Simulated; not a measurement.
Stretching the S1–H2 bond in SH (multiplicity 2 held). Energies count from the point at 1.347 Å.


Restricted levels (R-, RO-) in cc, def2 and unpolarised 6-31G sets keep to the state of the molecule at rest. Unrestricted levels (U-) break spin symmetry where that is lower. Active spaces are followed from rest. Full CI gives the lowest state of the spin. Levels need not reach the same state.

Frozen-core correlation.

Codes used: unnamed code (Gaussian orbitals).

Energies in kJ/mol.

| R (Å) | RO-MP2/cc-pV(D+d)Z | U-MP2/cc-pV(D+d)Z | U-CCSD(T)/cc-pV(D+d)Z | FIC-MRCISD+Q on CASSCF(7,5)/cc-pV(D+d)Z | FCI/cc-pV(D+d)Z |
|---|---|---|---|---|---|
| 1.078 | 158 | 158 | 161 | 162 | 162 |
| 1.213 | 30 | 30 | 32 | 32 | 32 |
| 1.347 | 0 | 0 | 0 | 0 | 0 |
| 1.482 | 20 | 20 | 17 | 17 | 17 |
| 1.617 | 64 | 64 | 57 | 56 | 56 |
| 1.819 | 147 | 160 | 130 | 128 | 128 |
| 2.021 | 229 | 244 | 200 | 195 | 195 |
| 2.358 | 345 | 299 | 283 | 272 | 273 |
| 2.695 | 426 | 315 | 319 | 309 | 310 |
| 3.099 | 480 | 320 | 329 | 325 | 326 |
| 3.638 | 494 | 322 | 332 | 330 | 331 |
| 4.312 | 449 | 323 | 332 | 331 | 332 |
| 5.389 | 314 | 323 | 332 | 331 | 333 |

Doubts at one or more of the structures used: a restricted determinant that unrestricted orbitals would lower (RO-MP2/cc-pV(D+d)Z); a spin-contaminated determinant (U-MP2/cc-pV(D+d)Z, U-CCSD(T)/cc-pV(D+d)Z); T1 above 0.05 (U-CCSD(T)/cc-pV(D+d)Z).

The program is an electronic-structure code.
